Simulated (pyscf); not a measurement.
Optimised with ωB97X-D3(BJ)/def2-SVP in PySCF.

Question: How much does it cost (ΔH, 298 K, ωB97M-D3(BJ)/def2-TZVP) to split F–CH(F)–O–SiH₃ (SMILES FC(F)O[SiH3]) at its C–H bond into F–C•(F)–O–SiH₃ + H•?

Answer: C–H to F–C•(F)–O–SiH₃ + H•: 428.6 kJ/mol. The 7 functionals that were run give +402.4 (PBE) to +428.6 kJ/mol (ωB97M-D3(BJ)). Other isomers of F–C•(F)–O–SiH₃ were not searched in full and may lie lower.
